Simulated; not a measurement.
System: triplet silylene, SiH$_{2}$ (charge 0, triplet). SMILES: [SiH2]
Coordinates optimised at B3LYP-D3(BJ)/def2-TZVP:
```
Si
H 1 1.4847
H 1 1.4847 2 118.45
```
Charge 0, spin multiplicity 3.

Wanted: vertical electron affinity (to the doublet state of charge -1; a negative value means that the extra electron is unbound and the number depends on the basis; each state is the SCF solution reached for its spin), in eV. Conventions: valence correlation only, UHF/UKS for unpaired electrons, spin-orbit terms neglected. Non-relativistic. Anions need diffuse functions: plain sets have none, and the def2-D sets add few, on some elements no p functions. CBS(X,Y): correlation extrapolated as X^-3; Hartree-Fock from the larger set.

```json
[
 {"level": "MP2/def2-SVPD", "program": "unnamed code", "vertical electron affinity (eV)": "0.77"},
 {"level": "MP2/def2-TZVPPD", "program": "unnamed code", "vertical electron affinity (eV)": "(withheld)"},
 {"level": "MP2/CBS(def2-TZVPPD,def2-QZVPPD)", "program": "unnamed code", "vertical electron affinity (eV)": "1.37"},
 {"level": "RI-MP2/CBS(aug-cc-pV(T+d)Z,aug-cc-pV(Q+d)Z)", "program": "unnamed code", "vertical electron affinity (eV)": "(withheld)"},
 {"level": "SCS-MP2/def2-SVPD", "program": "unnamed code", "vertical electron affinity (eV)": "0.83"},
 {"level": "CCSD/CBS(def2-TZVPPD,def2-QZVPPD)", "program": "unnamed code", "vertical electron affinity (eV)": "(withheld)"},
 {"level": "CCSD(T)/def2-SVPD", "program": "unnamed code", "vertical electron affinity (eV)": "0.94"},
 {"level": "CCSD(T)/def2-TZVPPD", "program": "unnamed code", "vertical electron affinity (eV)": "1.34"},
 {"level": "CCSD(T)/CBS(aug-cc-pV(T+d)Z,aug-cc-pV(Q+d)Z)", "program": "unnamed code", "vertical electron affinity (eV)": "1.56"}
]
```

Fill in the missing entries.


- MP2/def2-TZVPPD, vertical electron affinity (eV): 1.17
- RI-MP2/CBS(aug-cc-pV(T+d)Z,aug-cc-pV(Q+d)Z), vertical electron affinity (eV): 1.42
- CCSD/CBS(def2-TZVPPD,def2-QZVPPD), vertical electron affinity (eV): 1.43
